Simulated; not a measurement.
`CCC=S` + H₂ → `CC=S` + CH₄ at 400 K and 1 bar (hydrogenolysis of a C–C bond).

Gas-phase electronic energies from the program, PBE0-D4/def2-TZVP geometries. CBS: MP2 limit from def2 TZ/QZ plus the TZ coupled-cluster correction, frozen cores. This one scheme is used for every species. Each species was taken in one conformer, which may not be the lowest.

```csv
species,CCSD(T)/CBS energy (Eh),H − E (kJ/mol),S (J/(mol·K))
`CCC=S`,-515.52102,241.9,331.6
H₂,-1.17544,38.0,139.0
`CC=S`,-476.26007,160.4,291.1
CH₄,-40.46206,131.3,197.2
```

H − E and S are ideal-gas, rigid-rotor, harmonic terms from PBE0-D4/def2-TZVP, for one conformer and one mirror image of each species. For small species the MP2-based limit differs from directly extrapolated CCSD(T) by up to some mEh (0.8 for H₂); such offsets cancel only in part. 1 Eh = 2625.50 kJ/mol, R = 8.31446 J/(mol·K).

Task: By hand: ΔE, ΔH, ΔS and ΔG.

Result: ΔE = (-476.26007) + (-40.46206) − (-515.52102) − (-1.17544) = -0.02567 Eh = -67.4 kJ/mol. Δ(H − E) = 160.4 + 131.3 − 241.9 − 38.0 = 11.8, so ΔH = -55.6 kJ/mol. ΔS = 291.1 + 197.2 − 331.6 − 139.0 = 17.7 J/(mol·K). ΔG = -55.6 − 400 × (17.7)/1000 = -62.7 kJ/mol.

Task: By hand: the equilibrium constant, and the temperature at which ΔG would vanish if ΔH and ΔS stayed fixed.

Result: log₁₀ K = −ΔG/(RT ln 10) = 8.2. ΔH and −TΔS have one sign here, so there is no such temperature.

ΔH outweighs TΔS. A doubt of 5 kJ/mol in ΔE shifts log₁₀ K by 0.7 here. Other conformers and mirror images would add mixing entropy, several J/(mol·K) or more a flexible species. These are equilibria of isolated gas molecules and say nothing of rates. Largest T1 diagnostic: 0.016 (customary marks: 0.02 for closed shells, 0.045 for open ones).

Wall-clock times of runs on species here (2 to 10 atoms): PBE0-D4/def2-TZVP relaxation (4 runs), 0.15 to 31 s each; PBE0-D4/def2-TZVP vibrational analysis (4 runs), 0.15 s to 2.3 min each. They ran on 2 to 4 threads of AMD EPYC 7B13 or Arm Neoverse V1 (where recorded). Some hosts were shared, and the program was a development build.
